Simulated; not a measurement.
## Zinc-blende BAs: polycrystal shear modulus by level of theory

No measured value is used here.

```
level (code)         value (GPa)  cell (Å³/atom)
-------------------  -----------  --------------
LDA                 134           13.25
PBE                 126           13.90
PBEsol              129           13.55
PBE-D3(BJ)          132           13.52
r²SCAN              137           13.68
HSE06               139           13.58
PBE0                140           13.57
```

PBE-D3(BJ): the dispersion coefficients are held fixed in the derivatives. Each level is taken at its own relaxed cell. Cutoffs and k meshes differ between the levels. The program's density-functional and Hartree–Fock values are scalar-relativistic unless marked +SOC, with PAW data made under PBE.

The program is an electronic-structure code.
